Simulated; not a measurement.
## Molecular dynamics, step by step

C2H6O2 (SMILES O.CC=O), singlet, BLYP-D4/def2-SVP. Settings (timestep in fs, temperature in K; T counts 24 degrees of freedom):

```yaml
hamiltonian: {xc: {name: BLYP}, dispersion: d4}
md: {n_steps: 40, timestep: 0.25, temperature: 1000, ensemble: nvt_nose_hoover, seed: 141, initial_velocities: maxwell_boltzmann}
```

Start (the SMILES describes the start alone):

```xyz
10
angstrom
O 0.2446 -0.7155 -2.6939
H 0.6894 -0.3420 -3.4564
H 0.0247 0.0401 -2.1279
C -0.2009 0.2269 1.8198
C -0.0593 0.0630 0.3466
O -0.2652 0.9406 -0.4547
H -0.9314 -0.4976 2.1936
H -0.5084 1.2396 2.0753
H 0.7504 -0.0158 2.3037
H 0.2561 -0.9391 -0.0059
```

| step | time (fs) | potential energy less the start (meV) | kinetic energy (meV) | T (K) |
| --- | --- | --- | --- | --- |
| 0 | 0.00 | 0.0 | 1034.1 | 1000 |
| 2 | 0.50 | 32.4 | 1001.8 | 969 |
| 4 | 1.00 | 101.6 | 933.0 | 902 |
| 6 | 1.50 | 185.6 | 849.4 | 821 |
| 8 | 2.00 | 260.7 | 774.6 | 749 |
| 10 | 2.50 | 311.3 | 724.0 | 700 |
| 12 | 3.00 | 335.1 | 700.1 | 677 |
| 14 | 3.50 | 340.5 | 694.6 | 672 |
| 16 | 4.00 | 340.6 | 694.4 | 671 |
| 18 | 4.50 | 347.0 | 687.8 | 665 |
| 20 | 5.00 | 367.5 | 667.4 | 645 |
| 22 | 5.50 | 405.5 | 629.4 | 609 |
| 24 | 6.00 | 461.0 | 574.1 | 555 |
| 26 | 6.50 | 529.2 | 506.2 | 489 |
| 28 | 7.00 | 598.9 | 436.9 | 422 |
| 30 | 7.50 | 652.3 | 383.9 | 371 |
| 32 | 8.00 | 671.2 | 365.2 | 353 |
| 34 | 8.50 | 647.5 | 388.9 | 376 |
| 36 | 9.00 | 589.8 | 446.3 | 432 |
| 38 | 9.50 | 520.9 | 515.0 | 498 |
| 40 | 10.00 | 465.6 | 570.2 | 551 |

Step 12, positions (Å) and forces (eV/Å):

```tsv
atom	x	y	z	Fx	Fy	Fz
O1	0.243	-0.721	-2.696	-0.066	2.617	0.376
H2	0.774	-0.371	-3.462	-0.296	-0.455	0.493
H3	0.024	0.196	-2.224	0.326	-2.246	-0.802
C4	-0.176	0.232	1.861	0.118	0.551	-2.169
C5	-0.073	0.051	0.308	0.727	-0.644	3.525
O6	-0.268	0.944	-0.451	-0.443	1.784	-2.135
H7	-0.928	-0.479	2.079	-1.148	-1.500	1.022
H8	-0.587	1.202	2.088	-0.139	1.002	0.164
H9	0.739	0.054	2.410	0.725	-0.388	0.308
H10	0.175	-0.985	0.039	0.196	-0.722	-0.783
```

Step 16, positions (Å) and forces (eV/Å):

```csv
atom,x,y,z,Fx,Fy,Fz
O1,0.243,-0.721,-2.696,0.183,2.749,-0.046
H2,0.800,-0.385,-3.459,-0.441,-0.629,0.656
H3,0.029,0.214,-2.270,0.223,-2.221,-0.548
C4,-0.167,0.234,1.871,-0.678,0.197,-1.797
C5,-0.076,0.046,0.300,0.908,-0.820,3.564
O6,-0.269,0.947,-0.452,-0.395,1.491,-1.985
H7,-0.950,-0.501,2.059,-0.218,-0.691,0.872
H8,-0.617,1.211,2.096,0.175,0.387,0.014
H9,0.751,0.070,2.453,0.189,-0.336,-0.032
H10,0.152,-1.017,0.040,0.053,-0.129,-0.697
```

Step 20, positions (Å) and forces (eV/Å):

| atom | x | y | z | Fx | Fy | Fz |
| --- | --- | --- | --- | --- | --- | --- |
| O1 | 0.242 | -0.719 | -2.696 | 0.384 | 2.178 | -0.435 |
| H2 | 0.822 | -0.406 | -3.450 | -0.407 | -0.691 | 0.572 |
| H3 | 0.036 | 0.211 | -2.321 | -0.010 | -1.595 | -0.083 |
| C4 | -0.159 | 0.237 | 1.880 | -1.436 | -0.169 | -1.361 |
| C5 | -0.079 | 0.041 | 0.295 | 0.976 | -0.795 | 3.266 |
| O6 | -0.270 | 0.951 | -0.455 | -0.293 | 0.952 | -1.594 |
| H7 | -0.975 | -0.530 | 2.048 | 0.697 | 0.147 | 0.746 |
| H8 | -0.645 | 1.223 | 2.105 | 0.519 | -0.247 | -0.134 |
| H9 | 0.764 | 0.083 | 2.496 | -0.367 | -0.272 | -0.422 |
| H10 | 0.130 | -1.050 | 0.035 | -0.062 | 0.492 | -0.556 |

Last step (40):

| atom | x (Å) | y (Å) | z (Å) |
| --- | --- | --- | --- |
| O1 | 0.2440 | -0.7058 | -2.7021 |
| H2 | 0.9231 | -0.5924 | -3.3856 |
| H3 | 0.0060 | 0.2148 | -2.4927 |
| C4 | -0.1396 | 0.2435 | 1.9114 |
| C5 | -0.0834 | 0.0111 | 0.2998 |
| O6 | -0.2789 | 0.9708 | -0.4740 |
| H7 | -0.9274 | -0.5804 | 2.0888 |
| H8 | -0.6805 | 1.1987 | 2.1139 |
| H9 | 0.7356 | 0.1160 | 2.6032 |
| H10 | 0.0081 | -1.0823 | -0.0441 |

The run took about 26 s on 4 CPU threads of an Arm Neoverse V1 (shared host).
